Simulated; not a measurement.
Born–Oppenheimer molecular dynamics of F$_{2}$H$_{2}$Si (5 atoms, charge 0, multiplicity 1). It goes on from the last frame of an earlier run, with new velocities.

Computed with an electronic-structure code, RKS PBE0-D4/def2-SVP.

- ensemble: NVT, Nosé–Hoover chain
- time step: 0.5 fs
- steps asked: 166
- set temperature: 3000 K
- thermostat: time constant 100 fs, chain length 3 (defaults)
- seed: 1862

Frames 0.5 fs apart, positions in Å, forces in eV/Å.

Velocities at 20 fs (Å/ps):

```
Si 2.95 3.69 -4.13
H -12.80 -32.89 71.15
F -3.65 0.38 1.69
F 1.35 -5.43 0.30
H -26.02 25.38 6.46
```

```xyz
5
Properties=species:S:1:pos:R:3:forces:R:3 time_fs=20 energy_less_start_eV=0.669 T=1302
Si -0.045 -0.080 0.077 -0.84 -2.02 -2.59
H -0.243 -0.112 1.457 0.06 0.33 2.02
F 1.368 0.131 -0.580 2.50 -0.70 0.13
F -0.564 1.282 -0.572 -1.86 0.57 0.09
H -0.511 -1.528 -0.459 0.14 1.82 0.35
5
Properties=species:S:1:pos:R:3:forces:R:3 time_fs=20.5 energy_less_start_eV=0.601 T=1478
Si -0.043 -0.078 0.075 -1.12 -2.14 -1.41
H -0.249 -0.128 1.495 0.21 0.38 1.00
F 1.367 0.131 -0.579 2.67 -0.69 0.06
F -0.563 1.279 -0.572 -1.91 0.72 0.05
H -0.524 -1.513 -0.456 0.15 1.73 0.30
5
Properties=species:S:1:pos:R:3:forces:R:3 time_fs=21 energy_less_start_eV=0.566 T=1571
Si -0.042 -0.077 0.073 -1.36 -2.22 -0.34
H -0.255 -0.143 1.536 0.35 0.44 0.10
F 1.365 0.131 -0.578 2.82 -0.69 0.00
F -0.563 1.277 -0.572 -1.96 0.87 0.01
H -0.536 -1.494 -0.451 0.15 1.60 0.23
5
Properties=species:S:1:pos:R:3:forces:R:3 time_fs=21.5 energy_less_start_eV=0.563 T=1582
Si -0.041 -0.075 0.071 -1.55 -2.24 0.58
H -0.260 -0.157 1.576 0.46 0.49 -0.64
F 1.364 0.131 -0.577 2.96 -0.68 -0.06
F -0.563 1.274 -0.572 -2.00 1.01 -0.02
H -0.549 -1.471 -0.447 0.13 1.41 0.15
5
Properties=species:S:1:pos:R:3:forces:R:3 time_fs=22 energy_less_start_eV=0.585 T=1526
Si -0.040 -0.074 0.068 -1.68 -2.19 1.34
H -0.264 -0.170 1.615 0.54 0.54 -1.23
F 1.364 0.131 -0.577 3.08 -0.68 -0.12
F -0.563 1.272 -0.572 -2.04 1.15 -0.06
H -0.560 -1.445 -0.441 0.09 1.18 0.05
5
Properties=species:S:1:pos:R:3:forces:R:3 time_fs=22.5 energy_less_start_eV=0.627 T=1423
Si -0.038 -0.073 0.066 -1.74 -2.06 1.98
H -0.267 -0.181 1.652 0.61 0.58 -1.67
F 1.363 0.131 -0.576 3.17 -0.68 -0.16
F -0.564 1.270 -0.571 -2.07 1.27 -0.09
H -0.572 -1.416 -0.436 0.02 0.89 -0.06
5
Properties=species:S:1:pos:R:3:forces:R:3 time_fs=23 energy_less_start_eV=0.679 T=1291
Si -0.038 -0.072 0.064 -1.73 -1.86 2.50
H -0.268 -0.192 1.684 0.65 0.62 -1.99
F 1.364 0.130 -0.575 3.24 -0.68 -0.20
F -0.564 1.268 -0.571 -2.09 1.39 -0.12
H -0.584 -1.385 -0.430 -0.07 0.54 -0.19
5
Properties=species:S:1:pos:R:3:forces:R:3 time_fs=23.5 energy_less_start_eV=0.737 T=1144
Si -0.037 -0.072 0.062 -1.66 -1.57 2.93
H -0.267 -0.201 1.712 0.68 0.64 -2.23
F 1.364 0.130 -0.574 3.28 -0.69 -0.22
F -0.565 1.266 -0.571 -2.10 1.49 -0.14
H -0.595 -1.352 -0.426 -0.20 0.14 -0.34
5
Properties=species:S:1:pos:R:3:forces:R:3 time_fs=24 energy_less_start_eV=0.795 T=996
Si -0.037 -0.071 0.061 -1.53 -1.23 3.29
H -0.265 -0.208 1.734 0.70 0.65 -2.40
F 1.365 0.130 -0.573 3.29 -0.70 -0.24
F -0.567 1.264 -0.571 -2.10 1.58 -0.16
H -0.608 -1.319 -0.422 -0.35 -0.30 -0.49
5
Properties=species:S:1:pos:R:3:forces:R:3 time_fs=24.5 energy_less_start_eV=0.849 T=859
Si -0.036 -0.071 0.060 -1.36 -0.85 3.58
H -0.262 -0.213 1.750 0.71 0.66 -2.50
F 1.367 0.129 -0.573 3.27 -0.71 -0.24
F -0.568 1.262 -0.571 -2.09 1.65 -0.17
H -0.621 -1.287 -0.419 -0.53 -0.75 -0.66
5
Properties=species:S:1:pos:R:3:forces:R:3 time_fs=25 energy_less_start_eV=0.892 T=751
Si -0.036 -0.070 0.059 -1.15 -0.48 3.80
H -0.256 -0.218 1.761 0.71 0.66 -2.57
F 1.369 0.128 -0.572 3.22 -0.73 -0.24
F -0.570 1.261 -0.571 -2.07 1.72 -0.18
H -0.635 -1.257 -0.417 -0.70 -1.17 -0.82
5
Properties=species:S:1:pos:R:3:forces:R:3 time_fs=25.5 energy_less_start_eV=0.916 T=689
Si -0.036 -0.070 0.058 -0.94 -0.14 3.94
H -0.249 -0.220 1.765 0.70 0.66 -2.59
F 1.371 0.128 -0.571 3.14 -0.75 -0.22
F -0.572 1.260 -0.571 -2.04 1.77 -0.18
H -0.651 -1.229 -0.418 -0.86 -1.53 -0.95
```

Of the whole run (83 fs, mean temperature of the second half 1690 K): The conserved energy stayed within 1.9 meV per atom of its start (net change 0.61 meV per atom), so the integration is sound. The mean temperature of the second half is 44 % below the set value. A run of 0.083 ps of so small a system gives no equilibrium averages.

Run time: 3.1 min on 1 thread of Arm Neoverse V1 (shared host), peak memory 0.086 GiB.
